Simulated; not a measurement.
Input for the program: R-B97M-V/def2-TZVPPD on ethylamine (SMILES CCN) with ghost functions. Files ending in .json are basis or fitting sets from the Basis Set Exchange.

Input:
```yaml
crystal:
  periodic: [false, false, false]
  atoms:
    - {symbol: C, position_ang: [1.34113174, 0.26813911, 0.35675519]}
    - {symbol: C, position_ang: [-0.11200590, 0.67681492, 0.17571135]}
    - {symbol: N, position_ang: [-1.00936250, -0.37288460, 0.67884093]}
    - {symbol: H, position_ang: [2.00872561, 1.04834560, -0.01298659]}
    - {symbol: H, position_ang: [1.55868236, 0.09405366, 1.41077718]}
    - {symbol: H, position_ang: [1.56049856, -0.64678918, -0.20126771]}
    - {symbol: H, position_ang: [-0.29811619, 0.92389397, -0.87877364]}
    - {symbol: H, position_ang: [-0.30933724, 1.58158664, 0.75545777]}
    - {symbol: H, position_ang: [-1.97988219, -0.11734085, 0.53728085]}
    - {symbol: H, position_ang: [-0.85528006, -1.23901468, 0.17365517]}
basis:
  gaussian:
    orbitals: def2-TZVPPD.json
    ghost_atoms:
      - {symbol: N, position_ang: [0.01626571, -0.17557768, 3.69856943]}
      - {symbol: H, position_ang: [0.28808436, -1.06760908, 4.09640044]}
      - {symbol: H, position_ang: [-0.67320688, 0.22890892, 4.32206240]}
      - {symbol: H, position_ang: [-0.44170215, -0.36380873, 2.80615153]}
hamiltonian:
  xc: {name: B97M-V}
scf: {lower_state_search: off}
```

Question: Give the final energy of this run.

Answer: -135.2183 hartree.

Question: How many basis functions does it have, and what does it roughly cost on one machine?

Answer: 318 functions; very roughly 8 core-seconds.
